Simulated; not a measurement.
What a trial cell of TiMo3 relaxes into

Method: DFT PBE, scalar-relativistic, plane waves, PAW. Cutoff 420 eV, Γ-centred k mesh, Gaussian smearing, no spin polarisation in the final step.

The start puts TiMo3 on the Na3As structure type (P6_3/mmc, No. 194), with Ti in place of As, Mo in place of Na, at a guessed volume.

```xyz
8
Lattice="4.4670 0.0000 0.0000 -2.2335 3.8686 0.0000 0.0000 0.0000 7.8040" Properties=species:S:1:pos:R:3 pbc="T T T"
Ti    0.0000    2.5791    1.9510
Ti    2.2335    1.2895    5.8530
Mo    0.0000    0.0000    1.9510
Mo    0.0000    0.0000    5.8530
Mo    0.0000    2.5791    4.5521
Mo    2.2335    1.2895    0.6501
Mo    0.0000    2.5791    7.1540
Mo    2.2335    1.2895    3.2519
```

Steps on the 6×6×2 mesh (8 atoms). 4 of 5 steps are shown, and the free energy counts from the last. Trial steps that were taken back and renewals of the plane-wave basis can be among the rows.

```json
{"step": "1", "ΔF (meV/atom)": "47.0", "V (Å³/atom)": "16.86", "P (GPa)": "-1.90", "largest force component (eV/Å)": "0.885"}
{"step": "2", "ΔF (meV/atom)": "0.8", "V (Å³/atom)": "16.51", "P (GPa)": "1.00", "largest force component (eV/Å)": "0.033"}
{"step": "4", "ΔF (meV/atom)": "-0.1", "V (Å³/atom)": "16.59", "P (GPa)": "0.01", "largest force component (eV/Å)": "0.012"}
{"step": "5", "ΔF (meV/atom)": "0.0", "V (Å³/atom)": "16.59", "P (GPa)": "0.01", "largest force component (eV/Å)": "0.012"}
```

A final relaxation ran on a 12×12×6 mesh. The relaxed crystal, P6_3/mmc (No. 194):

```cif
data_structure
_symmetry_space_group_name_H-M 'P6_3/mmc'
_symmetry_Int_Tables_number 194
_cell_length_a 4.5090
_cell_length_b 4.5090
_cell_length_c 7.5230
_cell_angle_alpha 90.000
_cell_angle_beta 90.000
_cell_angle_gamma 120.000
_cell_volume 132.46
loop_
_atom_site_label
_atom_site_type_symbol
_atom_site_symmetry_multiplicity
_atom_site_Wyckoff_symbol
_atom_site_fract_x
_atom_site_fract_y
_atom_site_fract_z
_atom_site_occupancy
Ti1 Ti 2 c 0.33333 0.66667 0.25000 1
Mo1 Mo 2 b 0.00000 0.00000 0.25000 1
Mo2 Mo 4 f 0.33333 0.66667 0.57289 1
```

* Volume per atom: 16.56 Å³
* Density: 8.42 g/cm³
* Energy over the elements: 0.49 eV/atom
* Gap on the 12×12×6 mesh: 0 eV (a metal)

The zero of energy is the elements' standard structures at the same level; no fitted shifts are applied.

The final run used a 12×12×6 mesh on its 8-atom cell and 0.10 eV smearing. The k mesh leaves about 4 meV/atom of noise in metals.

A structure relaxed within its symmetry needn't be a true minimum.

Cost: 4 runs of about 6.5 core-minutes in all, on Arm Neoverse V1 (shared hosts).